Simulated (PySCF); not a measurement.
Molecule: 1-Fluoropropane (CCCF, C$_{3}$H$_{7}$F).

Structure with atom numbers: `[CH3:1][CH2:2][CH2:3][F:4]` (H(Xn): hydrogen on atom n).

Geometry PBE0-D3(BJ)/def2-SVP throughout; GIAO in PySCF, gas phase, one conformer, non-relativistic; equivalent atoms averaged; functional PBE0.

**Question.** How do the shifts δ (against TMS, CFCl3 at the same level) depend on the basis set? (ppm; last column core-seconds on shared hosts with different chips, so compare them loosely)

**Answer.** 
```tsv
basis set	functions	C3	C2	C1	F4	H(C3)	H(C2)	H(C1)	core-s
STO-3G	27	59.6	23.8	18.6	-148.3	1.95	0.90	0.78	2.2
6-31G	50	79.6	25.2	12.4	-250.0	4.47	1.61	1.23	4.1
pcSseg-0	50	87.4	26.2	13.3	-267.9	4.55	1.51	1.27	1.6
6-31G*	70	79.3	24.9	11.9	-230.2	4.40	1.51	1.08	5.7
def2-SVP	91	80.1	24.5	11.3	-218.9	4.14	1.31	0.93	7
cc-pVDZ	91	81.0	27.8	12.7	-226.0	4.24	1.39	0.98	3
pcSseg-1	103	84.9	27.2	11.9	-245.2	4.38	1.44	1.09	7.2
6-311+G(2d,p)	150	83.6	27.2	10.9	-246.5	4.34	1.56	1.02	17
aug-cc-pVDZ	155	81.0	27.9	11.5	-231.0	4.46	1.64	1.10	6
def2-TZVP	166	85.5	27.8	11.7	-243.6	4.32	1.56	1.02	22
IGLO-III	210	87.1	28.4	11.8	-247.4	4.37	1.58	1.04	8.6
cc-pVTZ	218	84.8	27.4	11.7	-240.0	4.31	1.54	1.02	9.4
pcSseg-2	242	87.9	28.7	12.0	-245.5	4.34	1.56	1.04	36
```

**Question.** Which nucleus moves most, in ppm?

**Answer.** F4 (fluorine on an sp3 carbon): from -267.9 ppm with pcSseg-0 to -148.3 ppm with STO-3G. The smallest spread is 0.49 ppm, at H(C1). Proton shifts span only some 12 ppm, so a few tenths of a ppm matter as much there as several ppm in carbon.

**Question.** Taking the largest basis, pcSseg-2 (242 functions), as the yardstick, rank the others by their worst heavy-atom deviation.

**Answer.** IGLO-III 1.9 ppm (210 functions), def2-TZVP 2.4 ppm (166 functions), pcSseg-1 3.0 ppm (103 functions), 6-311+G(2d,p) 4.3 ppm (150 functions), cc-pVTZ 5.5 ppm (218 functions), 6-31G 8.2 ppm (50 functions), aug-cc-pVDZ 14.5 ppm (155 functions), 6-31G* 15.4 ppm (70 functions), cc-pVDZ 19.5 ppm (91 functions), pcSseg-0 22.4 ppm (50 functions), def2-SVP 26.6 ppm (91 functions), STO-3G 97.2 ppm (27 functions).

A small basis that lands close on one nucleus may do so by chance; judge by the trend and by all nuclei.

Hardware for the timed runs behind this: one thread of AMD EPYC 9R45 or Intel Xeon Platinum 8488C (where recorded). Some machines were shared with other jobs.
